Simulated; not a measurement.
Consider the substitution at a C–N bond: `CC(N)(N)F` + `C=N` → `C=NC(C)(N)F` + NH₃.

Calculated with an electronic-structure code (gas phase, PBE0-D4/def2-TZVP geometries, no zero-point term in ΔE). CCSD(T)/CBS is the MP2 limit (def2-TZVPP, def2-QZVPP) plus CCSD(T) − MP2 in def2-TZVPP, frozen cores. This one scheme is used for every species. DFT in def2-TZVPP. Each species was taken in one conformer, which may not be the lowest.

Question: Is it downhill or uphill in electronic energy at CCSD(T)/CBS, and by how much? (Best estimate.)

Answer: the program gave: Downhill: ΔE = -1.7 kcal/mol.

Question: What do these levels give: PBE-D4, PBE0, MP2/def2-TZVPP, SCS-MP2/def2-TZVPP, CCSD(T)/def2-TZVPP, HF/CBS(def2)? (Best estimate.)

Answer: the program gave: PBE-D4 -1.9, PBE0 -1.0, MP2/def2-TZVPP -2.2, SCS-MP2/def2-TZVPP -1.5, CCSD(T)/def2-TZVPP -1.4, HF/CBS(def2) 0.3 kcal/mol.

Largest T1 diagnostic among the species: 0.012.

In def2-TZVPP, CCSD(T) changes the Hartree–Fock value by −1.8 kcal/mol (the triples alone add −0.4 kcal/mol) and MP2 changes it by −2.5 kcal/mol. The D4 term adds −0.9 kcal/mol with B3LYP and −0.5 kcal/mol with PBE0; it sums over pairs of atoms, weighted by their polarisabilities, and B3LYP, whose exchange is more repulsive, gets the larger term.

B3LYP here is the variant with VWN-RPA as its local correlation; programs differ in this.

Wall times of runs on species here (4 to 13 atoms): PBE0-D4/def2-TZVPP single point (4 runs), 0.46 to 3.8 s each; CCSD(T)/def2-TZVPP single point (4 runs), 1.6 s to 7.3 min each. They ran on 2 to 4 threads of AMD EPYC 7R13 or Arm Neoverse V1 (where recorded). Some hosts were shared, so the times are rough. The program was a development build.
